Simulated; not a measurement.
Input (B2PLYP/def2-TZVPD):

Input:
```yaml
crystal:
  periodic: [false, false, false]
  atoms:
    - {symbol: Tl, position_ang: [0.00000000, 0.00000000, 0.00000000]}
basis:
  gaussian:
    orbitals: def2-TZVPD
hamiltonian:
  xc: {name: B2PLYP}
total_charge: -1
magnetization: {spin_polarized: true, initial_magnetization: 2}
correlation: {electrons: outside_noble_gas}
scf: {lower_state_search: full}
```

End of the output:

```
integrals: 0.01 GiB planned
338 factors; integrals over basis functions are off by at most 1.7e-4 eV
mean field: 0.14 GiB planned
mean field evaluation 1: about -4684.1804 eV, gradient 1.1e1 eV
mean field evaluation 2: about -4684.1863 eV, gradient 1.1e1 eV
mean field evaluation 4: about -4684.9286 eV, gradient 6.6e-1 eV
mean field evaluation 8: about -4684.9365 eV, gradient 8.8e-3 eV
mean field evaluation 16: about -4684.9365 eV, gradient 1.8e-6 eV
mean field evaluation 32: about -4683.8204 eV, gradient 1.6e-2 eV
mean field evaluation 64: about -4684.9299 eV, gradient 8.0e-1 eV
mean field -4684.93652565 eV, -172.1682417537 hartree, gradient 1.7e-6 eV, S^2 2.004650; 5 other end points of the search recorded, 0 dependent functions left out
9 core orbitals not correlated
reference -4684.93661260 eV, -172.1682449489 hartree; 3, 1 occupied and 44, 46 virtual orbitals, 338 factors
second order -1.20388581 eV of doubles, -0.00000000 eV of singles
Total energy: -4685.26166177 eV, -172.1801902856 hartree
```
